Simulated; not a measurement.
Spin states of hydrogen peroxide, started from a rough parent molecule geometry. Each multiplicity (1, 3) was relaxed separately from this start (or a copy with other small noise):

```xyz
4

O     -0.6364    -0.0033     0.3612
O      0.6425     0.0022    -0.3278
H     -1.2491    -0.0173    -0.4398
H      1.2430     0.0184     0.4064
```

Charge 0. Energies are electronic, without zero-point terms. Runs at multiplicity 5 are not shown (unconverged, doubtful or too high), so this orders the listed states alone. The multiplicity alone is fixed; the spatial state is the one that the search reached.

What spin state does B3LYP (VWN5)/def2-TZVP (unrestricted) prefer here?

Singlet < triplet. The singlet lies lowest; the triplet follows 42.9 kcal/mol above it.

```
state    ΔE (kcal/mol)  <S²>  point group     bonding  Hessian
-------  -------------  ----  -----------  ----------  -------
singlet            0.0  0.00           C2  same bonds  minimum
triplet           42.9  2.01          C2h  O–O broken  minimum
```

- singlet: Distances (Å): O1–O2 1.451, O1–H3 0.968, O2–H4 0.968; angles (°): O2–O1–H3 100.5, O1–O2–H4 100.5.
- triplet: The O–O bond has opened, leaving two OH radicals in contact. Distances (Å): O1–O2 1.915, O1–H3 0.973, O2–H4 0.973; angles (°): O2–O1–H3 87.2, O1–O2–H4 87.1.
